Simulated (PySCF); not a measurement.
Ionisation energies (eV) were calculated with PySCF 2.14 by UHF, LDA, MP2 (valence), in another order, as differences of total energies without spin-orbit coupling. The measured values are between term centres (NIST).

| species | measured | A | B | C |
| --- | --- | --- | --- | --- |
| P (cc-pV(T+d)Z, non-relativistic) | 10.526 | 10.482 | 10.581 | 9.912 |
| Ar (cc-pV(T+d)Z, non-relativistic) | 15.819 | 15.683 | 15.995 | 14.571 |
| Ti (cc-pVTZ-DK, spin-free X2C) | 6.828 | 6.346 | 6.929 | 5.557 |
| Cu (cc-pVTZ-DK, spin-free X2C) | 7.726 | 7.475 | 8.560 | 6.574 |
| Kr (cc-pVTZ-DK, spin-free X2C) | 14.222 | 13.978 | 14.334 | 13.051 |
| Yb (cc-pVTZ-X2C, spin-free X2C) | 6.254 | 6.226 | 6.540 | 5.138 |
| Pb⁺ (cc-pVTZ-PP with ECP60MDF, ECP) | 13.869 | 13.367 | 13.904 | 13.185 |
| Am (cc-pVTZ-X2C, spin-free X2C) | 5.974 | 5.893 | 6.084 | 4.785 |

Which column is which method?

A is MP2 (valence) (mean error -0.22 eV); B is LDA (mean error 0.21 eV); C is UHF (mean error -1.06 eV). Valence MP2 in a finite basis recovers only part of the missing correlation, so it stays below experiment on average. LDA overbinds the outer electron and comes out highest. Hartree-Fock lacks the correlation of the electron removed and comes out lowest.
